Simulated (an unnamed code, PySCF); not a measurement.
System: C4H5S, charge 0, multiplicity 2. It need not be the lowest isomer of its formula. SMILES: [CH]1C=CCS1
Coordinates optimised at B3LYP-D3(BJ)/def2-TZVP (unnamed code):
```
C
C 1 1.3715
H 1 1.0802 2 124.72
H 2 1.0819 1 123.26 3 0.00
C 2 1.3924 4 121.83 1 180.00
H 5 1.0776 2 127.07 4 0.00
C 1 1.4966 3 120.93 2 180.00
H 7 1.0943 1 113.01 3 -61.06
H 7 1.0943 8 107.32 1 -125.26
S 5 1.7369 6 120.00 2 -180.00
```
Charge 0, spin multiplicity 2.
Markedly spin-contaminated UHF reference, which strains HF, MP2 and, less, CCSD(T): [CH]1C=CCS1.

Quantity: enthalpy of formation at 298 K (from the atomisation energy, B3LYP-D3(BJ)/def2-TZVP harmonic zero-point and thermal terms from PySCF, and the atoms' enthalpies of formation in the G2/97 table; no spin-orbit terms, and no core term in the frozen-core levels), in kJ/mol. Valence correlation only, unless marked. Open shells are spin-unrestricted. No spin-orbit coupling. Non-relativistic. The coupled-cluster limit lacks core correlation, which all-electron functionals hold. CBS(X,Y): correlation extrapolated as X^-3; Hartree-Fock from the larger set. The bracket is a focal-point correction in the basis named.

```tsv
level	program	enthalpy of formation at 298 K (kJ/mol)
HF/cc-pV(T+d)Z	unnamed code	1306.9
HF-D3(BJ)/def2-TZVPD	PySCF + dftd3	1104.3
PBE-D3(BJ)/def2-TZVPD	unnamed code + dftd3	36.3
BLYP/def2-TZVPD	unnamed code	244.6
revPBE-D3(BJ)/def2-TZVPD	unnamed code + dftd3	159.1
revPBE-D4/def2-TZVPD	unnamed code + dftd4	141.7
revPBE/def2-TZVPD	unnamed code	221.8
r2SCAN-D3(BJ)/def2-TZVPD	unnamed code + dftd3	148.9
B3LYP-D3(BJ)/def2-TZVPD	unnamed code + dftd3	187.3
PBE0/def2-TZVPD	unnamed code	140.2
r2SCAN0-D4/def2-TZVPD	unnamed code + dftd4	212.4
r2SCAN0/def2-TZVPD	unnamed code	219.0
CAM-B3LYP-D3(BJ)/def2-TZVPD	unnamed code + dftd3	188.5
B2PLYP/def2-TZVPD	unnamed code	250.0
RPA@PBE/cc-pV(Q+d)Z	unnamed code	464.2
SCS-MP2/STO-3G	unnamed code	206.7
CCSD(T)/STO-3G	unnamed code	116.5
CCSD(T)/6-31G*	unnamed code	547.7
CCSD(T)/cc-pV(T+d)Z	unnamed code	321.6
RI-MP2/CBS(cc-pV(T+d)Z,cc-pV(Q+d)Z)+[CCSD(T)-MP2]/cc-pV(D+d)Z	unnamed code	207.6
RI-MP2/CBS(cc-pV(T+d)Z,cc-pV(Q+d)Z)+[CCSD(T)-MP2]/cc-pV(T+d)Z	unnamed code	209.7
```
